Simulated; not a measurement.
Program: an electronic-structure code.

input.yaml

```yaml
crystal:
  periodic: [false, false, false]
  atoms:
    - { symbol: Al, position_ang: [-2.126741, -0.420546, -0.669915] }
    - { symbol: Al, position_ang: [0.205543, 0.457075, -0.047848] }
    - { symbol: S, position_ang: [1.356242, -0.751738, 1.403755] }
    - { symbol: H, position_ang: [-2.530489, -1.364264, -1.903827] }
    - { symbol: H, position_ang: [0.763211, 1.911335, -0.373978] }
    - { symbol: H, position_ang: [2.332244, 0.168137, 1.591813] }
magnetization:
  spin_polarized: true
  initial_magnetization: 1
basis:
  gaussian: { orbitals: def2-SVP }
hamiltonian:
  xc: b3lyp
  dispersion: d4
neb:
  order_check: false
  images: 7
  f_tol: 0.03
  max_iterations: 8
  max_displacement: 0.5
  optimiser: lbfgs
  final_atoms:
    - { symbol: Al, position_ang: [-1.88918197, -0.42817127, -0.48921188] }
    - { symbol: Al, position_ang: [0.33578051, 0.806517, -0.11309191] }
    - { symbol: S, position_ang: [1.84580332, 0.04226437, 1.31023595] }
    - { symbol: H, position_ang: [-2.21685954, -1.53257215, -1.60782041] }
    - { symbol: H, position_ang: [0.63005403, 2.29348676, -0.58916935] }
    - { symbol: H, position_ang: [1.29441365, -1.1815257, 1.48905761] }
  initial_path:
    images:
      - { positions_ang: [[-2.126741, -0.420546, -0.669915], [0.205543, 0.457075, -0.047848], [1.356242, -0.751738, 1.403755], [-2.530489, -1.364264, -1.903827], [0.763211, 1.911335, -0.373978], [2.332244, 0.168137, 1.591813]] }
      - { positions_ang: [[-1.97692018, -0.46170536, -0.70121179], [0.24386261, 0.632618, -0.1130945], [1.374734, -0.72464759, 1.18012288], [-2.5351724, -1.48329937, -1.68235378], [0.91059319, 2.03411161, -0.31143901], [1.98291277, 0.00292171, 1.62797619]] }
      - { positions_ang: [[-1.82709935, -0.50286472, -0.73250857], [0.28218223, 0.808161, -0.17834101], [1.39322601, -0.69755718, 0.95649077], [-2.53985581, -1.60233475, -1.46088055], [1.05797538, 2.15688823, -0.24890001], [1.63358154, -0.16229358, 1.66413938]] }
      - { positions_ang: [[-1.67727853, -0.54402408, -0.76380536], [0.32050184, 0.983704, -0.24358751], [1.41171801, -0.67046677, 0.73285865], [-2.54453921, -1.72137012, -1.23940733], [1.20535757, 2.27966484, -0.18636102], [1.28425031, -0.32750887, 1.70030257]] }
      - { positions_ang: [[-1.5274577, -0.58518344, -0.79510215], [0.35882146, 1.15924701, -0.30883402], [1.43021002, -0.64337636, 0.50922654], [-2.54922262, -1.84040549, -1.01793411], [1.35273976, 2.40244146, -0.12382202], [0.93491908, -0.49272416, 1.73646576]] }
      - { positions_ang: [[-1.61788877, -0.5459304, -0.71862958], [0.35306122, 1.0710645, -0.25989849], [1.53410835, -0.47196618, 0.70947889], [-2.46613185, -1.76344716, -1.16540568], [1.17206833, 2.37520278, -0.24015886], [1.02479272, -0.66492455, 1.67461372]] }
      - { positions_ang: [[-1.70831984, -0.50667735, -0.64215702], [0.34730098, 0.982882, -0.21096297], [1.63800667, -0.300556, 0.90973124], [-2.38304108, -1.68648882, -1.31287726], [0.99139689, 2.34796411, -0.35649569], [1.11466637, -0.83712493, 1.61276169]] }
      - { positions_ang: [[-1.7987509, -0.46742431, -0.56568445], [0.34154074, 0.8946995, -0.16202744], [1.741905, -0.12914582, 1.10998359], [-2.29995031, -1.60953049, -1.46034883], [0.81072546, 2.32072543, -0.47283252], [1.20454001, -1.00932531, 1.55090965]] }
      - { positions_ang: [[-1.88918197, -0.42817127, -0.48921188], [0.33578051, 0.806517, -0.11309191], [1.84580332, 0.04226437, 1.31023595], [-2.21685954, -1.53257215, -1.60782041], [0.63005403, 2.29348676, -0.58916935], [1.29441365, -1.1815257, 1.48905761]] }
  spring: -5.0
```

Run as:

```bash
$ dft run input.yaml --threads 1 --pin off --max-ram 2048MiB --backend cpu --events-out ev --progress --plain --runs-dir out
```

Question: What happens when this is run?

Answer: The input was rejected before any iteration.

```
Error: invalid value for `neb.spring`: must be finite and > 0; got -5 eV/Å²
```

The B3LYP-D4/def2-SVP path search behind this (6 atoms in its input) lasted 0.03 s of wall time on one thread of Arm Neoverse V1. The host was shared, so the time is rough. The program was a development build.
